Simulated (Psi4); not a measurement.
Pair of molecules, SMILES C with SMILES CC, pulled apart as rigid monomers along the line of their centres of mass from the B3LYP-D3(BJ)/def2-TZVP minimum (SMILES order as in the coordinates).
Starting geometry (charge 0, multiplicity 1):
```xyz
13

C     -0.02753     0.02288     0.12921
H     -0.98491    -0.49550     0.09257
H      0.26732     0.31150    -0.87885
H     -0.11932     0.91198     0.75091
H      0.72671    -0.63828     0.55383
C     -0.39608    -0.65552     3.93209
C      0.43051     0.62683     3.90601
H      0.20083    -1.50538     4.26968
H     -0.78317    -0.89724     2.94073
H     -1.24961    -0.56372     4.60698
H      0.81642     0.87108     4.89784
H     -0.16575     1.47627     3.56629
H      1.28480     0.53489     3.23262
```

Method: SAPT0/jun-cc-pV(D+d)Z (Psi4 1.11).

```json
[
 {"C1···H9 (Å)": "2.77", "electrostatics (kcal/mol)": "-0.84", "exchange (kcal/mol)": "2.79", "induction (kcal/mol)": "[?]", "dispersion (kcal/mol)": "-1.62", "total": "0.15"},
 {"C1···H9 (Å)": "3.05", "electrostatics (kcal/mol)": "-0.31", "exchange (kcal/mol)": "1.00", "induction (kcal/mol)": "-0.06", "dispersion (kcal/mol)": "-0.95", "total": "-0.33"},
 {"C1···H9 (Å)": "3.48", "electrostatics (kcal/mol)": "-0.07", "exchange (kcal/mol)": "0.21", "induction (kcal/mol)": "-0.01", "dispersion (kcal/mol)": "-0.46", "total": "-0.34"},
 {"C1···H9 (Å)": "4.20", "electrostatics (kcal/mol)": "-0.01", "exchange (kcal/mol)": "0.01", "induction (kcal/mol)": "0.00", "dispersion (kcal/mol)": "-0.16", "total": "-0.16"},
 {"C1···H9 (Å)": "5.39", "electrostatics (kcal/mol)": "[?]", "exchange (kcal/mol)": "0.00", "induction (kcal/mol)": "0.00", "dispersion (kcal/mol)": "-0.04", "total": "-0.04"}
]
```

Problem. Complete the blanks.

Solution. 
- 2.77, induction (kcal/mol): -0.18
- 5.39, electrostatics (kcal/mol): 0.00
